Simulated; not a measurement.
Job for the program: SC-NEVPT2 on CASSCF(6,4)/cc-pVDZ on CH3F (SMILES CF), a point of a bond scan (R = 3.751 Å).

Input:
```yaml
crystal:
  periodic: [false, false, false]
  atoms:
    - {symbol: C, position_ang: [-0.62647795, 0.09105665, 0.06073865]}
    - {symbol: F, position_ang: [3.06855386, -0.44600489, -0.29750418]}
    - {symbol: H, position_ang: [-0.90565264, -0.06687285, 1.10338236]}
    - {symbol: H, position_ang: [-0.86462950, 1.11200549, -0.24081309]}
    - {symbol: H, position_ang: [-1.14932132, -0.62077725, -0.57950621]}
basis:
  gaussian:
    orbitals: cc-pVDZ
    pivot_positions_ang: [[-0.62647795, 0.09105665, 0.06073865], [3.06855386, -0.44600489, -0.29750418], [-0.90565264, -0.06687285, 1.10338236], [-0.86462950, 1.11200549, -0.24081309], [-1.14932132, -0.62077725, -0.57950621]]
magnetization: {spin_polarized: false}
correlation: {method: sc_nevpt2, electrons: outside_noble_gas, active_space: {window: {electrons: 6, orbitals: 4}}}
output: {orbitals: {seedname: ./end}}
```

Program output:

```
Functional definition: HF
[...]
integrals: 0.00 GiB planned
446 factors; integrals over basis functions are off by at most 2.5e-4 eV
mean field: 0.06 GiB planned
mean field evaluation 1: about -3770.8400 eV, gradient 4.3e1 eV
mean field evaluation 2: about -3770.8396 eV, gradient 4.3e1 eV
mean field evaluation 4: about -3773.1515 eV, gradient 2.3e1 eV
mean field evaluation 8: about -3774.7286 eV, gradient 3.7e0 eV
mean field evaluation 16: about -3774.8815 eV, gradient 2.8e-6 eV
mean field -3774.88150753 eV, -138.7243366951 hartree, gradient 2.8e-6 eV, S^2 0.000000; 2 other end points of the search recorded, 0 dependent functions left out; unrestricted orbitals would lower it
reference -3774.88150753 eV, -138.7243366951 hartree; 9, 9 occupied and 34, 34 virtual orbitals, 446 factors
configuration interaction: 0.06 GiB planned
configuration interaction: 0.00 GiB planned
state -3780.32829793 eV, -138.9245025506 hartree
state -3780.32829793 eV, -138.9245025506 hartree; corrected -3787.62488696 eV, -139.1926472516 hartree
WARN: 2 active orbitals are nearly empty or full. The corrections depend on them more than the energy does, and are more stable in an active space without them
Total energy: -3787.62488696 eV, -139.1926472516 hartree
```

The run converged.

Warnings raised: idle orbitals.

Cost: roughly 1.9 core-seconds.
